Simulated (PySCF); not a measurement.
# Structure elucidation problem

Molecular formula: C$_{6}$H$_{10}$. Simulated spectra:

¹H NMR (600 MHz, computed): δ 1.94 (s, 1H), 1.22 (s, 9H).

¹³C{¹H} NMR (computed): δ 95.8, 73.7, 32.8 (3C), 27.5.

Theoretical values (PySCF): PBE0-D3(BJ)/def2-SVP geometry, GIAO PBE0/pcSseg-1 shieldings, couplings computed with B3LYP/pcJ-1 (without the spin–dipole term). Non-relativistic, isolated molecule, fast rotation and ring inversion assumed for equivalent nuclei, one computed conformer.

Scale: TMS for ¹H (σref 31.27) and ¹³C (σref 184.41) (reference shieldings calculated alike).

Which candidate is it?
A. C=CC/C=C\C
B. C=C1CC(C)C1
C. C/C=C\C=C\C
D. C1C[C@H]2CC[C@@H]12
E. C#CC(C)(C)C
F. C=C/C(C)=C/C

Results:

E. 

The formula gives 2 degrees of unsaturation (no ring in the answer). 4 carbon signals for 6 carbons: some carbons are equivalent by symmetry or fast rotation. Carbon types of the structure: 2 × C, 1 × CH, 3 × CH3, which accounts for all hydrogens. δC 95.8: alkyne carbon; the triple bond shields along its axis, which puts it between sp3 and sp2 carbons. δC 73.7: terminal alkyne carbon; the triple bond shields along its axis, which puts it between sp3 and sp2 carbons. δC 32.8: methyl carbon; saturated and bonded to C and H only. δC 27.5: propargylic quaternary sp3 carbon; a saturated carbon with 4 carbon neighbours and no heteroatom attached. δH 1.94: hydrogen on a terminal alkyne carbon; it lies on the axis of the triple bond, in its shielding cone.

The others: C=CC/C=C\C would give 6 carbon signals, not 4; C1C[C@H]2CC[C@@H]12 would give 2 carbon signals, not 4; C/C=C\C=C\C would give 6 carbon signals, not 4; C=C/C(C)=C/C would give 6 carbon signals, not 4; C=C1CC(C)C1 would give 5 carbon signals, not 4.

Shifts are as computed. Against solution values, carbons near 30 ppm lie about +2 ppm off and those near 130 ppm about +5 ppm. Of 1211 compounds with measured shifts, 218 miss one by over three times the rms of a fit or turn the order of signals round; such compounds aren't used in these exercises.

Wall time of the runs with 16 atoms in the input: PBE0/pcSseg-1 NMR shielding (6 runs), 14 to 30 s each; B3LYP/pcJ-1 indirect spin-spin coupling, 49 s. They ran on one thread of Arm Neoverse V1 or Intel Xeon Platinum 8259CL (where recorded). This isn't a like-for-like benchmark. Some hosts were shared with other jobs, which can slow a run.
